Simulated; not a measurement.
Pulling on the O1–O2 bond in O2 (multiplicity 3 held). Energies count from the point at 1.204 Å.


Signs of static correlation in cc-pVTZ, with CASSCF(12,8), from runs.

```
R (Å)  T1 of restricted CCSD  ⟨S²⟩ of UHF  largest double amplitude of restricted CCSD  weight of the CASSCF reference in MRCISD               CASSCF natural occupations
-----  ---------------------  -----------  -------------------------------------------  ----------------------------------------  ---------------------------------------
0.963                  0.013        2.022                                        0.057                                     0.940  2.00 2.00 1.99 1.99 1.99 1.01 1.01 0.02
1.084                  0.015        2.032                                        0.076                                     0.937  2.00 2.00 1.98 1.98 1.98 1.02 1.02 0.03
1.204                  0.035        2.042                                        0.097                                     0.935  2.00 2.00 1.96 1.96 1.96 1.04 1.04 0.04
1.325                  0.018        2.032                                        0.114                                     0.933  2.00 2.00 1.95 1.95 1.94 1.05 1.05 0.07
1.445                  0.019        2.022                                          ___                                     0.932  2.00 2.00 1.92 1.92 1.91 1.08 1.08 0.10
1.626                  0.021        2.515                                        0.160                                     0.931  2.00 2.00 1.87 1.87 1.84 1.12 1.12 0.17
1.806                  0.023        2.790                                        0.189                                     0.931  2.00 2.00 1.79 1.79 1.71 1.21 1.21 0.29
2.107                  0.027        2.948                                        0.255                                     0.935  2.00 2.00 1.98 1.98 1.35 1.02 1.02 0.65
2.408                  0.030        2.994                                          ___                                     0.936  2.00 2.00 2.00 2.00 1.16 1.00 1.00 0.84
2.770                  0.034        3.010                                        0.526                                     0.936  2.00 2.00 2.00 2.00 1.08 1.00 1.00 0.92
3.251                  0.036        3.016                                        0.671                                     0.936  2.00 2.00 2.00 2.00 1.00 1.00 1.00 1.00
3.854                  0.034        3.015                                        0.752                                     0.936  2.00 2.00 2.00 2.00 1.00 1.00 1.00 1.00
4.817                  0.033        3.015                                        0.793                                     0.937  2.00 2.00 2.00 2.00 1.00 1.00 1.00 1.00
```

What belongs in the gaps?


- 1.445, largest double amplitude of restricted CCSD: 0.133
- 2.408, largest double amplitude of restricted CCSD: 0.367

Doubts at one or more of the structures used: a restricted determinant that unrestricted orbitals would lower (RO-CCSD(T)/cc-pVTZ); other coupled-cluster roots lie near (RO-CCSD(T)/cc-pVTZ); T1 above 0.05 (U-CCSD(T)/cc-pVTZ); the program's own flag: large difference (U-CCSD(T)/cc-pVTZ); a spin-contaminated determinant (U-CCSD(T)/cc-pVTZ); the program's own flag: other amplitudes (U-CCSD(T)/cc-pVTZ).
